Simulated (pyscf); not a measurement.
Elementary routes open to Cl–CH(Cl)–Cl (SMILES ClC(Cl)Cl) + SiH₃• (SMILES [SiH3]) in the gas phase (doublet surface):
A. Cl• (SMILES [Cl]) + H₃Si–CH(Cl)–Cl (SMILES [SiH3]C(Cl)Cl) (C–Cl broken; C–Si formed)
B. Cl–C•(Cl)–Cl (SMILES Cl[C](Cl)Cl) + SiH₄ (SMILES [SiH4]) (C–H broken; H–Si formed)

Optimised with ωB97X-D3(BJ)/def2-SVP in PySCF.

Q: Rank the routes by free-energy barrier at 600 K, lowest first, for ωB97M-D3(BJ)/def2-TZVP energies (ideal gas, 1 atm, RRHO with modes under 100 cm⁻¹ raised to 100, one conformer, R ln 2 for chiral ones without a mode under 150 cm⁻¹).

A: B (29.3 kcal/mol), A (50.9 kcal/mol)

Route B is the fastest of these, ahead of the next by 21.6 kcal/mol. The most stable products are those of A (ΔG = -1.7 kcal/mol), whose barrier is 21.6 kcal/mol higher: the kinetic and the thermodynamic product differ. At 1200 K B is still the fastest. A: On the product side the descent ends in what is likely a three-electron adduct, which functionals tend to overbind, 5.2 kcal/mol under the separated species and 43.5 kcal/mol under the saddle at ωB97X-D3(BJ)/def2-TZVP. Only these routes are compared; each barrier is that of the saddle found, and lower ones may exist. Left out: orbital degeneracy and the spin-orbit lowering of Cl.
